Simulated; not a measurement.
Geometry (Å), basis 6-31G*:
```xyz
8

S      0.00049     0.06450     1.16623
C     -0.00144     1.37702     0.02006
C      0.00130    -1.23742     0.00830
C     -0.00137     0.74802    -1.22133
C      0.00012    -0.68488    -1.24456
H      0.00253    -2.28685     0.26963
H     -0.00242     1.31834    -2.14933
H      0.00031    -1.27990    -2.15474
```

Output of a run of the program:

```
WARN dft: RAYON_NUM_THREADS=4 ignored (pool sized by the plan → 4); use --threads N
Functional definition: PBE0
integrals: 0.04 GiB planned
847 factors; integrals over basis functions are off by at most 1.3e-3 eV
mean field: 0.30 GiB planned
mean field evaluation 1: about -15018.1865 eV, gradient 3.2e1 eV
mean field evaluation 2: about -15013.5758 eV, gradient 5.1e1 eV
mean field evaluation 4: about -15020.9223 eV, gradient 4.1e0 eV
mean field evaluation 8: about -15021.2145 eV, gradient 5.7e-1 eV
mean field evaluation 16: about -15021.2154 eV, gradient 2.0e-4 eV
mean field -15021.21539405 eV, -552.0194839860 hartree, gradient 5.7e-5 eV, S^2 0.000000; 0 other end points of the search recorded, 0 dependent functions left out
reference -15021.21541372 eV, -552.0194847088 hartree; 22, 22 occupied and 63, 63 virtual orbitals, 847 factors
Total energy: -15021.21541372 eV, -552.0194847088 hartree
```

Problem. Write an input that produces this run.

Solution. This is not unique; one that fits is 
Input:
```yaml
crystal:
  periodic: [false, false, false]
  atoms:
    - {symbol: S, position_ang: [0.00049414, 0.06450114, 1.16622654]}
    - {symbol: C, position_ang: [-0.00143610, 1.37701627, 0.02005522]}
    - {symbol: C, position_ang: [0.00130320, -1.23742310, 0.00830037]}
    - {symbol: C, position_ang: [-0.00137378, 0.74802200, -1.22132953]}
    - {symbol: C, position_ang: [0.00011948, -0.68488477, -1.24455526]}
    - {symbol: H, position_ang: [0.00253092, -2.28684857, 0.26962575]}
    - {symbol: H, position_ang: [-0.00241967, 1.31834414, -2.14933417]}
    - {symbol: H, position_ang: [0.00030568, -1.27989620, -2.15474108]}
basis:
  gaussian:
    orbitals: 6-31G*
hamiltonian:
  xc: {name: PBE0}
total_charge: -1
```
